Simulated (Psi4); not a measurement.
**r2SCAN/def2-SVP run of C3H5F (allyl fluoride)**

Aim: the vertical ionisation energy of C3H5F (allyl fluoride) at r2SCAN/def2-SVP, from 2 runs. 

The results are computed with Psi4 1.11.

2 further runs of the same task are left out: 2 set aside as unsound or not needed.

## 1. The molecule

C3H5F: 9 atoms, total charge 0, spin state singlet. As SMILES, `C=CCF`. The coordinates come from a PBE0-D4/def2-TZVP relaxation. This is one conformer, not always the lowest.

Bond lengths: C1–C2 1.324 Å, C2–C3 1.486 Å, C3–F4 1.387 Å, C1–H5 1.084 Å, C1–H6 1.086 Å, C2–H7 1.087 Å, C3–H8 1.096 Å, C3–H9 1.094 Å. Some angles: C1–C2–C3 123.6°, C2–C3–F4 110.3°, C1–C2–H7 120.6°, C3–C2–H7 115.9°, C2–C1–H5 121.7°, C2–C1–H6 121.3°, C2–C3–H8 111.1°, C2–C3–H9 111.2°, F4–C3–H8 106.9°, F4–C3–H9 108.2°.

## 2. The energy at r2SCAN/def2-SVP

run.py reads:

```python
import psi4

psi4.set_memory('1600 MB')
psi4.set_num_threads(1)
psi4.set_output_file('c3h5f.out', False)

molecule = psi4.geometry("""
0 1
C     -0.578000     1.122500    -0.608000
C      0.352500     0.215400    -0.353400
C      0.200500    -0.852800     0.668500
F      0.430500    -2.098200     0.102300
H     -0.422500     1.909200    -1.336700
H     -1.531700     1.114000    -0.089100
H      1.299800     0.230700    -0.886500
H      0.929800    -0.730800     1.477200
H     -0.806800    -0.852300     1.094700
units angstrom
symmetry c1
""")

options = {'basis': 'def2-SVP', 'puream': True, 'e_convergence': 1e-09, 'd_convergence': 1e-08, 'scf_type': 'pk', 'dft_radial_points': 99, 'dft_spherical_points': 590}
psi4.set_options(options)

e_tot, wfn = psi4.energy("r2scan", molecule=molecule, return_wfn=True)
psi4.oeprop(wfn, "MULLIKEN_CHARGES", "MAYER_INDICES", "DIPOLE", title="R2SCAN")
print('E =', round(e_tot, 9))
```

Command:

```sh
$ python run.py
```

c3h5f.out:

```text
[...]
  Running in c1 symmetry.
[...]
  Nuclear repulsion =  114.580608246719862
[...]
  Multiplicity = 1
[...]
  Nalpha       = 16
  Nbeta        = 16
[...]
    Number of basis functions: 81
[...]
   @RKS iter   1:  -216.58973687619277   -2.43446e-01   8.23059e-03 DIIS/ADIIS
[...]
   @RKS iter  12:  -216.84737291688134   -1.13687e-13   1.91829e-09 DIIS
[...]
    Orbital Energies [Eh]
    ---------------------
    Doubly Occupied:
       1A    -24.463831     2A    -10.121433     3A    -10.059732
       4A    -10.057758     5A     -1.119996     6A     -0.758262
       7A     -0.646227     8A     -0.538521     9A     -0.468300
      10A     -0.450188    11A     -0.435011    12A     -0.396412
      13A     -0.352333    14A     -0.301712    15A     -0.295216
      16A     -0.257851
[...]
  @RKS Final Energy:  -216.84737291688134
   => Energetics <=
    Nuclear Repulsion Energy =            114.5806082467198621
    One-Electron Energy =                -522.9014316177049295
    Two-Electron Energy =                 219.9225028667233346
    DFT Exchange-Correlation Energy =     -28.4490524126196078
    Empirical Dispersion Energy =           0.0000000000000000
    VV10 Nonlocal Energy =                  0.0000000000000000
    Total Energy =                       -216.8473729168813406
[...]
 Multipole Moments:
 ------------------------------------------------------------------------------------
     Multipole            Electronic (a.u.)      Nuclear  (a.u.)        Total (a.u.)
 ------------------------------------------------------------------------------------
 L = 1.  Multiply by 2.5417464519 to convert [e a0] to [Debye]
 Dipole X            :          1.2691160           -1.3622171           -0.0931011
 Dipole Y            :         -4.9191101            5.5635044            0.6443943
 Dipole Z            :          0.0144191            0.2285317            0.2429509
 Magnitude           :                                                    0.6949366
[...]
  Mulliken Charges: (a.u.)
   Center  Symbol    Alpha    Beta     Spin     Total
       1     C     3.03280  3.03280  0.00000 -0.06560
       2     C     3.08484  3.08484  0.00000 -0.16967
       3     C     2.83259  2.83259  0.00000  0.33482
       4     F     4.64653  4.64653  0.00000 -0.29306
       5     H     0.47210  0.47210  0.00000  0.05581
       6     H     0.47728  0.47728  0.00000  0.04545
       7     H     0.47752  0.47752  0.00000  0.04495
       8     H     0.48447  0.48447  0.00000  0.03107
       9     H     0.49188  0.49188  0.00000  0.01624
   Total alpha = 16.00000, Total beta = 16.00000, Total charge = -0.00000
[...]
```

On the terminal:

```text
E = -216.847372917
```

It took 38 s on 1 thread of Intel Xeon Platinum 8488C (Sapphire Rapids), shared host; peak memory 0.94 GiB.

## 3. The doublet cation: energy and gradient at U-r2SCAN/def2-SVP

job.in reads:

```
memory 1600 MB

molecule {
  1 2
  C     -0.578000     1.122500    -0.608000
  C      0.352500     0.215400    -0.353400
  C      0.200500    -0.852800     0.668500
  F      0.430500    -2.098200     0.102300
  H     -0.422500     1.909200    -1.336700
  H     -1.531700     1.114000    -0.089100
  H      1.299800     0.230700    -0.886500
  H      0.929800    -0.730800     1.477200
  H     -0.806800    -0.852300     1.094700
  units angstrom
  symmetry c1
  no_reorient
  no_com
}

set reference uks
set puream true
set e_convergence 1e-09
set d_convergence 1e-08
set scf_type pk
set dft_radial_points 99
set dft_spherical_points 590
set maxiter 200

e, wfn = gradient('r2scan/def2-SVP', return_wfn=True)
```

Command:

```sh
$ psi4 -n 1 job.in job.out
```

job.out (excerpt; [...] marks lines left out):

```text
[...]
  Running in c1 symmetry.
[...]
  Nuclear repulsion =  114.580608246719862
[...]
  Multiplicity = 2
[...]
  Nalpha       = 16
  Nbeta        = 15
[...]
    Number of basis functions: 81
[...]
   @UKS iter   1:  -216.13703385439362    2.09257e-01   8.88063e-03 ADIIS/DIIS
[...]
   @UKS iter  16:  -216.46915032672115   -3.26850e-12   8.41832e-09 DIIS
[...]
   @S^2 Observed:                7.535507622E-01
[...]
  @UKS Final Energy:  -216.46915032672115
   => Energetics <=
    Nuclear Repulsion Energy =            114.5806082467198621
    One-Electron Energy =                -514.4070642928770667
    Two-Electron Energy =                 211.4780001033282701
    DFT Exchange-Correlation Energy =     -28.1206943838922001
    Empirical Dispersion Energy =           0.0000000000000000
    VV10 Nonlocal Energy =                  0.0000000000000000
    Total Energy =                       -216.4691503267211488
[...]
 Multipole Moments:
 ------------------------------------------------------------------------------------
     Multipole            Electronic (a.u.)      Nuclear  (a.u.)        Total (a.u.)
 ------------------------------------------------------------------------------------
 L = 1.  Multiply by 2.5417464519 to convert [e a0] to [Debye]
 Dipole X            :         -6.1978835            6.0340845           -0.1637990
 Dipole Y            :         28.0359296          -27.0276189            1.0083107
 Dipole Z            :          1.0397765           -1.0905609           -0.0507844
 Magnitude           :                                                    1.0227901
[...]
  -Total Gradient:
     Atom            X                  Y                   Z
    ------   -----------------  -----------------  -----------------
       1        0.054520577978    -0.057962189256     0.011523940080
       2       -0.060999184711     0.064603393110    -0.028671841663
       3        0.007688557162     0.018826031327     0.028420409285
       4       -0.003241650002    -0.019015781011    -0.005005656251
       5       -0.001149482958    -0.006806286913     0.006718375421
       6        0.008480012588    -0.000330844564    -0.003066199487
       7       -0.005575364027     0.004855969146     0.010358978992
       8       -0.007323826708    -0.006758214019    -0.012731711686
       9        0.007571668223     0.002557068495    -0.007608741604
[...]
```

Wall time 71 s (1 thread of Intel Xeon Platinum 8488C (Sapphire Rapids), shared host); peak memory 0.95 GiB.

## 4. What came out

At r2SCAN/def2-SVP:

```
                                          quantity          value
                       singlet C3H5F: total energy  -216.84737 Eh
                      singlet C3H5F: dipole moment         1.77 D
                        singlet C3H5F: HOMO energy       -7.02 eV
                        singlet C3H5F: LUMO energy       -0.89 eV
                      singlet C3H5F: HOMO–LUMO gap        6.12 eV
                      doublet cation: total energy  -216.46915 Eh
doublet cation: HOMO energy (highest over α and β)      -14.49 eV
 doublet cation: LUMO energy (lowest over α and β)      -13.49 eV
                              doublet cation: ⟨S²⟩          0.754
          doublet cation: largest force on an atom     4.801 eV/Å
vertical ionisation energy (to the doublet cation)      10.292 eV
```

What this shows: The vertical ionisation energy comes to 10.29 eV (993 kJ/mol). −ε(HOMO) before ionisation, 7.02 eV, is 3.28 eV below this ionisation energy.
